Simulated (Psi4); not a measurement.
# SiH3O− (SMILES [O-][SiH3]): MN15/cc-pVDZ (sweep point 4)

What is the vertical ionisation energy of SiH3O− at MN15/cc-pVDZ (sweep point 4)? 

The results are computed with Psi4 1.11.

**1. The structure to begin with**

SiH3O− has 5 atoms, charge -1, and is taken as a singlet. SMILES: `[O-][SiH3]`. The shape is that of a GFN2-xTB optimisation.

Bond lengths: O1–Si2 1.535 Å, Si2–H3 1.516 Å, Si2–H4 1.516 Å, Si2–H5 1.516 Å. Angles: O1–Si2–H3 116.1°, O1–Si2–H4 116.1°, O1–Si2–H5 116.1°, H3–Si2–H4 102.1°, H3–Si2–H5 102.1°, H4–Si2–H5 102.1°.

**2. A single-point energy at MN15/cc-pVDZ (sweep point 4)**

h3osi.in

```
memory 1600 mb

molecule geom {
  -1 1
  O     -1.444170     0.271390     0.700100
  Si    -0.082700     0.015600     0.039800
  H     -0.104440    -0.247420    -1.452600
  H      0.697830    -1.174610     0.561420
  H      0.933480     1.135040     0.151280
  symmetry c1
}

set basis cc-pVDZ
set puream true
set scf_type pk
set dft_radial_points 50
set dft_spherical_points 194

E = energy("mn15")
print_variables()
```

Started as:

```sh
$ psi4 -n 1 h3osi.in h3osi.out
```

h3osi.out:

```text
[...]
  Running in c1 symmetry.
[...]
  Nuclear repulsion =   58.863469211136170
[...]
  Multiplicity = 1
[...]
  Nalpha       = 13
  Nbeta        = 13
[...]
    Number of basis functions: 47
[...]
   @RKS iter   1:  -366.03438553567582   -2.95227e-01   1.75492e-02 ADIIS/DIIS
[...]
   @RKS iter   8:  -366.33116682439163   -1.00450e-08   2.16187e-07 DIIS
[...]
    Orbital Energies [Eh]
    ---------------------
    Doubly Occupied:
       1A    -65.059049     2A    -18.495039     3A     -4.925914
       4A     -3.453715     5A     -3.453712     6A     -3.451711
       7A     -0.680676     8A     -0.309775     9A     -0.161521
      10A     -0.161414    11A     -0.118635    12A     -0.045260
      13A     -0.045234
[...]
  @RKS Final Energy:  -366.33116682439163
   => Energetics <=
    Nuclear Repulsion Energy =             58.8634692111361701
    One-Electron Energy =                -630.3929756591126079
    Two-Electron Energy =                 222.7564911730609083
    DFT Exchange-Correlation Energy =     -17.5581515494760652
    Empirical Dispersion Energy =           0.0000000000000000
    VV10 Nonlocal Energy =                  0.0000000000000000
    Total Energy =                       -366.3311668243916301
[...]
 Multipole Moments:
 ------------------------------------------------------------------------------------
     Multipole            Electronic (a.u.)      Nuclear  (a.u.)        Total (a.u.)
 ------------------------------------------------------------------------------------
 L = 1.  Multiply by 2.5417464519 to convert [e a0] to [Debye]
 Dipole X            :         -2.5596317            2.8649093            0.3052776
 Dipole Y            :          0.4811333           -0.5385268           -0.0573935
 Dipole Z            :          1.2388261           -1.3881007           -0.1492746
 Magnitude           :                                                    0.3446322
[...]
```

It took 5.4 s on 1 thread of Intel Xeon Platinum 8259CL at 2.50GHz (Skylake/Cascade Lake), shared host; peak memory 0.46 GiB.

**3. Doublet neutral SiH3O, same level**

input.inp

```
memory 1600 mb

molecule m {
  0 2
  O     -1.444170     0.271390     0.700100
  Si    -0.082700     0.015600     0.039800
  H     -0.104440    -0.247420    -1.452600
  H      0.697830    -1.174610     0.561420
  H      0.933480     1.135040     0.151280
  units angstrom
  symmetry c1
}

set {
  reference uks
  puream true
  scf_type pk
  dft_radial_points 50
  dft_spherical_points 194
  maxiter 150
}

e, wfn = energy('mn15/cc-pVDZ', return_wfn=True)
```

Started as:

```sh
$ psi4 input.inp input.out -n 1
```

input.out:

```text
[...]
  Running in c1 symmetry.
[...]
  Nuclear repulsion =   58.863469211136170
[...]
  Multiplicity = 2
[...]
  Nalpha       = 13
  Nbeta        = 12
[...]
    Number of basis functions: 47
[...]
   @UKS iter   1:  -365.94835297104544   -2.09194e-01   1.54974e-02 ADIIS/DIIS
[...]
   @UKS iter  10:  -366.21953773594726   -2.49495e-08   6.33739e-07 DIIS
[...]
   @S^2 Observed:                7.555376439E-01
[...]
    Orbital Energies [Eh]
    ---------------------
    Alpha Occupied:
       1A    -65.322183     2A    -18.888196     3A     -5.194678
       4A     -3.722886     5A     -3.721206     6A     -3.720120
       7A     -1.065673     8A     -0.578196     9A     -0.489961
      10A     -0.465240    11A     -0.453986    12A     -0.376469
      13A     -0.351115
    Alpha Virtual:
      14A      0.056348    15A      0.097402    16A      0.102159
      17A      0.113758    18A      0.285751    19A      0.293319
      20A      0.347513    21A      0.384986    22A      0.390715
      23A      0.408499    24A      0.447997    25A      0.456577
[...]
  @UKS Final Energy:  -366.21953773594726
   => Energetics <=
    Nuclear Repulsion Energy =             58.8634692111361701
    One-Electron Energy =                -622.9236102467688170
    Two-Electron Energy =                 215.2009640327961790
    DFT Exchange-Correlation Energy =     -17.3603607331107206
    Empirical Dispersion Energy =           0.0000000000000000
    VV10 Nonlocal Energy =                  0.0000000000000000
    Total Energy =                       -366.2195377359472559
[...]
 Multipole Moments:
 ------------------------------------------------------------------------------------
     Multipole            Electronic (a.u.)      Nuclear  (a.u.)        Total (a.u.)
 ------------------------------------------------------------------------------------
 L = 1.  Multiply by 2.5417464519 to convert [e a0] to [Debye]
 Dipole X            :         -2.4507756            2.8649093            0.4141337
 Dipole Y            :          0.4720679           -0.5385268           -0.0664589
 Dipole Z            :          1.3668993           -1.3881007           -0.0212014
 Magnitude           :                                                    0.4199679
[...]
```

Wall time 6.9 s (1 thread of Intel Xeon Platinum 8259CL at 2.50GHz (Skylake/Cascade Lake), shared host); peak memory 0.46 GiB.

**4. Outcome**

At MN15/cc-pVDZ (sweep point 4):

| quantity | value |
| --- | --- |
| singlet SiH3O−: total energy | -366.33117 Eh |
| singlet SiH3O−: HOMO energy | -1.23 eV |
| singlet SiH3O−: LUMO energy | 8.04 eV |
| singlet SiH3O−: HOMO–LUMO gap (to an unbound level, set by the basis) | 9.27 eV |
| doublet neutral SiH3O: total energy | -366.21954 Eh |
| doublet neutral SiH3O: dipole moment | 1.07 D |
| doublet neutral SiH3O: HOMO energy (highest over α and β) | -9.22 eV |
| doublet neutral SiH3O: LUMO energy (lowest over α and β) | -4.84 eV |
| doublet neutral SiH3O: ⟨S²⟩ | 0.756 |
| vertical ionisation energy (to the doublet neutral) | 3.038 eV |

What this shows: Removing an electron at fixed nuclei costs 3.04 eV (70 kcal/mol). −ε(HOMO) before ionisation, 1.23 eV, is 1.81 eV below this ionisation energy.
